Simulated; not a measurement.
Two isomers of C2H4FNO: A = `N/C(F)=C\O`, B = `O/C=N/CF`.

Isolated molecules relaxed with PBE0-D4/def2-TZVP; ΔE leaves out vibrations. CCSD(T)/CBS adds triple-zeta CCSD(T) − MP2 to the extrapolated MP2 energy (def2 sets, frozen cores). Double bonds are as drawn, so ΔE can hold a change between cis and trans. DFT in def2-TZVPP. One conformer a species, not always the lowest.

Task: Which is lower in electronic energy at CCSD(T)/CBS, and by how much? (An estimate is asked.)

Result: the program gave: B, by 37.4 kJ/mol.

Task: Give E(B) − E(A) in kJ/mol with CCSD/def2-TZVPP, LDA (SPW92), CCSD(T)/def2-SVP, BLYP-D4, B2PLYP, HF/def2-TZVPP, PBE0-D4. (Estimate.)

Result: The calculation gave: CCSD/def2-TZVPP -41.9, LDA (SPW92) -23.2, CCSD(T)/def2-SVP -46.3, BLYP-D4 -39.8, B2PLYP -43.0, HF/def2-TZVPP -55.5, PBE0-D4 -34.7. None reverses the order clearly.

Task: Does the order hold for the free energy at 298.15 K (harmonic terms from PBE0-D4)? (Best estimate.)

Result: the program gave: Yes: G(B) − G(A) = -36.6 kJ/mol, for one conformer each.

Largest T1 diagnostic: 0.013.

Leaving LDA and LC-ωPBE aside and taking each functional with its dispersion term where it has one, the values, not all of them listed here, spread over 8.7 kJ/mol, from B2PLYP to PBE-D4. LDA lies +11.9 kJ/mol from PBE without D4. In def2-TZVPP, CCSD(T) changes the Hartree–Fock value by +14.2 kJ/mol (the triples alone add +0.6 kJ/mol) and MP2 changes it by +12.8 kJ/mol.

Wall times of runs on species here (9 atoms): BLYP-D4/def2-TZVPP single point (2 runs), 2.3 to 2.7 s each; PBE-D4/def2-TZVPP single point (2 runs), 2.9 to 3.1 s each; PBE0-D4/def2-TZVP relaxation (2 runs), 29 to 31 s each; CCSD(T)/def2-TZVPP single point (2 runs), 2.3 to 2.5 min each. They ran on 2 threads of Arm Neoverse V1. The hosts were shared, so the times are rough. The program was a development build.
